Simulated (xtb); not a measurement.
xtb input (GFN1-xTB):

```bash
xtb mol.xyz --gfn 1 --sp --chrg -1 --uhf 2
```
mol.xyz:
```
2

N     -0.00000000    -0.00000000    -0.67553048
O      0.00000000     0.00000000     0.59108917
```

End of the output:

```
         :::::::::::::::::::::::::::::::::::::::::::::::::::::
         ::                     SUMMARY                     ::
         :::::::::::::::::::::::::::::::::::::::::::::::::::::
         :: total energy              -7.922390656924 Eh    ::
         :: gradient norm              0.051667671309 Eh/a0 ::
         :: HOMO-LUMO gap             16.463847572244 eV    ::
         ::.................................................::
         :: SCC energy                -7.934346856501 Eh    ::
         :: -> electrostatic           0.227005896576 Eh    ::
         :: repulsion energy           0.012081095482 Eh    ::
         :: dispersion energy         -0.000124895905 Eh    ::
         :: halogen bond corr.         0.000000000000 Eh    ::
         :: add. restraining           0.000000000000 Eh    ::
         :: total charge              -1.000000000000 e     ::
         :::::::::::::::::::::::::::::::::::::::::::::::::::::

           -------------------------------------------------
          |                Property Printout                |
           -------------------------------------------------

    * Orbital Energies and Occupations

         #    Occupation            Energy/Eh            Energy/eV
      -------------------------------------------------------------
         1        2.0000           -0.4621434             -12.5756
         2        2.0000           -0.3278641              -8.9216
         3        2.0000           -0.2137009              -5.8151
         4        2.0000           -0.2137009              -5.8151
         5        2.0000           -0.1836996              -4.9987
         6        1.0000            0.0078447               0.2135
         7        1.0000            0.0078447               0.2135 (HOMO)
         8                          0.6128800              16.6773 (LUMO)
      -------------------------------------------------------------
                  HL-Gap            0.6050353 Eh           16.4638 eV
             Fermi-level            0.1112175 Eh            3.0264 eV

  Mulliken/CM5 charges         n(s)   n(p)   n(d)
     1N    -0.43336 -0.47588   1.759  3.674  0.000
     2O    -0.56664 -0.52412   1.799  4.768  0.000

Wiberg/Mayer (AO) data.
largest (>0.10) Wiberg bond orders for each atom

 ---------------------------------------------------------------------------
     #   Z sym  total        # sym  WBO       # sym  WBO       # sym  WBO
 ---------------------------------------------------------------------------
     1   7 N    1.789 --     2 O    1.789
     2   8 O    1.789 --     1 N    1.789
 ---------------------------------------------------------------------------

Topologies differ in total number of bonds
Writing topology from bond orders to xtbtopo.mol

 dipole moment from electron density (au)
Note: The following floating-point exceptions are signalling: IEEE_UNDERFLOW_FLAG IEEE_DENORMAL
normal termination of xtb
     X       Y       Z
   0.0000  -0.0000   0.0939  total (Debye):    0.239

           -------------------------------------------------
          | TOTAL ENERGY               -7.922390656924 Eh   |
          | GRADIENT NORM               0.051667671309 Eh/α |
          | HOMO-LUMO GAP              16.463847572244 eV   |
           -------------------------------------------------

------------------------------------------------------------------------
------------------------------------------------------------------------
 total:
 SCF:
```
